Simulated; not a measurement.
# C2Si: wB97M-V/STO-3G

What is the vertical singlet–triplet gap of C2Si at wB97M-V/STO-3G? 

The results are computed with an electronic-structure code.

53 further runs of the same task are left out: 16 that didn't finish, 37 set aside as unsound or not needed.

### 1 Starting point

The species is C2Si (3 atoms), meant as a singlet with charge 0. The shape is that of a GFN2-xTB optimisation.

Bond lengths: C1–C2 1.259 Å, C2–Si3 1.781 Å. Angles: C1–C2–Si3 180.0°.

### 2 The energy at wB97M-V/STO-3G

job.yaml

```yaml
crystal:
  periodic: [false, false, false]
  atoms:
    - {symbol: C, position_ang: [-1.111830, 0.737510, -0.522770]}
    - {symbol: C, position_ang: [-0.135170, 0.089220, -0.063600]}
    - {symbol: Si, position_ang: [1.247000, -0.826740, 0.586370]}
basis:
  gaussian: {orbitals: STO-3G}
accuracy: high
hamiltonian: {xc: {name: wB97M-V}}
magnetization: {spin_polarized: false}
```

Started as:

```bash
$ dft run job.yaml --threads 1 --pin off --max-ram 2610MiB --events-out events.jsonl --progress --plain --runs-dir runs
```

What it wrote:

```text
Warning: RAYON_NUM_THREADS=1 ignored (pool sized by the plan → 1); use --threads N
Functional definition: wB97M-V
  name "wB97M-V"
  parameter omega = 0.3/bohr
  parameter cx = 0.15
  parameter cx01 = 1.007
  parameter cx10 = 0.259
  parameter css00 = 0.443
  parameter css04 = -1.437
  parameter css10 = -4.535
  parameter css20 = -3.390
  parameter css43 = 4.278
  parameter cos00 = 1.000
  parameter cos10 = 1.358
  parameter cos20 = 2.924
  parameter cos21 = -8.812
  parameter cos60 = -1.390
  parameter cos61 = 9.142
  parameter b = 6.0
  parameter c = 0.01
  gx(w, u) = 1 - cx + cx01*u + cx10*w
  gss(w, u) = css00 + css04*u^4 + css10*w + css20*w^2 + css43*w^4*u^3
  gos(w, u) = cos00 + cos10*w + (cos20 + cos21*u)*w^2 + (cos60 + cos61*u)*w^6
  exchange = spin_sum(e_x_unif_sr(omega)*gx(b97_w, b97_u_x)) + cx*exact_x_sr(omega) + exact_x_lr(omega)
  correlation = spin_sum(e_c_pw_mod_same_spin*gss(b97_w, b97_u_same))
      + integral(e_c_pw_mod_opposite_spin*gos(b97_w_opposite, b97_u_opposite)) + vv10(b, c)
326 factors; integrals over basis functions are off by at most 1.6e-8 eV
131 factors; integrals over basis functions are off by at most 1.8e-9 eV
mean field evaluation 1: about -9824.5601 eV, gradient 2.7e1 eV
mean field evaluation 2: about -9814.9421 eV, gradient 6.2e1 eV
mean field evaluation 4: about -9828.7156 eV, gradient 2.6e0 eV
mean field evaluation 8: about -9828.6862 eV, gradient 3.6e-2 eV
mean field evaluation 16: about -9828.6862 eV, gradient 5.7e-7 eV
mean field -9828.68616539 eV, -361.1975544554 hartree, gradient 7.4e-8 eV, S^2 0.000000; 0 other end points of the search recorded, 0 dependent functions left out
reference -9828.68616741 eV, -361.1975545295 hartree; 13, 13 occupied and 6, 6 virtual orbitals, 326 factors
Total energy: -9828.68616741 eV, -361.1975545295 hartree
```

It took 11 s on 1 thread of Arm Neoverse V2, shared host; peak memory 0.22 GiB.

### 3 The triplet

in.yaml

```yaml
crystal:
  periodic: [false, false, false]
  atoms:
    - {symbol: C, position_ang: [-1.111830, 0.737510, -0.522770]}
    - {symbol: C, position_ang: [-0.135170, 0.089220, -0.063600]}
    - {symbol: Si, position_ang: [1.247000, -0.826740, 0.586370]}
basis:
  gaussian: {orbitals: STO-3G}
magnetization: {spin_polarized: true, initial_magnetization: 2}
hamiltonian: {xc: {name: wB97M-V}}
accuracy: high
```

Started as:

```bash
$ dft run in.yaml --threads 1 --pin off --max-ram 2610MiB --events-out events.jsonl --progress --plain --runs-dir runs
```

What it wrote:

```text
Warning: RAYON_NUM_THREADS=1 ignored (pool sized by the plan → 1); use --threads N
Functional definition: wB97M-V
  name "wB97M-V"
  parameter omega = 0.3/bohr
  parameter cx = 0.15
  parameter cx01 = 1.007
  parameter cx10 = 0.259
  parameter css00 = 0.443
  parameter css04 = -1.437
  parameter css10 = -4.535
  parameter css20 = -3.390
  parameter css43 = 4.278
  parameter cos00 = 1.000
  parameter cos10 = 1.358
  parameter cos20 = 2.924
  parameter cos21 = -8.812
  parameter cos60 = -1.390
  parameter cos61 = 9.142
  parameter b = 6.0
  parameter c = 0.01
  gx(w, u) = 1 - cx + cx01*u + cx10*w
  gss(w, u) = css00 + css04*u^4 + css10*w + css20*w^2 + css43*w^4*u^3
  gos(w, u) = cos00 + cos10*w + (cos20 + cos21*u)*w^2 + (cos60 + cos61*u)*w^6
  exchange = spin_sum(e_x_unif_sr(omega)*gx(b97_w, b97_u_x)) + cx*exact_x_sr(omega) + exact_x_lr(omega)
  correlation = spin_sum(e_c_pw_mod_same_spin*gss(b97_w, b97_u_same))
      + integral(e_c_pw_mod_opposite_spin*gos(b97_w_opposite, b97_u_opposite)) + vv10(b, c)
326 factors; integrals over basis functions are off by at most 1.6e-8 eV
131 factors; integrals over basis functions are off by at most 1.8e-9 eV
mean field evaluation 1: about -9822.2689 eV, gradient 2.0e1 eV
mean field evaluation 2: about -9816.4317 eV, gradient 3.5e1 eV
mean field evaluation 4: about -9826.6763 eV, gradient 2.6e0 eV
mean field evaluation 8: about -9826.9263 eV, gradient 2.0e-1 eV
mean field evaluation 16: about -9826.8751 eV, gradient 3.4e-4 eV
mean field evaluation 32: about -9826.8747 eV, gradient 1.3e-1 eV
mean field -9826.87514303 eV, -361.1310006112 hartree, gradient 6.3e-8 eV, S^2 2.060504; 0 other end points of the search recorded, 0 dependent functions left out
reference -9826.87514504 eV, -361.1310006849 hartree; 14, 12 occupied and 5, 7 virtual orbitals, 326 factors
Total energy: -9826.87514504 eV, -361.1310006849 hartree
```

Wall time 56 s (1 thread of Arm Neoverse V2, shared host); peak memory 0.4 GiB.

### 4 Summary of results

At wB97M-V/STO-3G:

```
                                        quantity          value
                           singlet: total energy  -361.19755 Eh
                           triplet: total energy  -361.13100 Eh
                                   triplet: ⟨S²⟩          2.061
vertical energy of the triplet above the singlet       1.811 eV
```

In words: At this shape the triplet lies 1.81 eV (42 kcal/mol) above the singlet. In a minimal basis such a difference can be off by several eV, whatever the method.
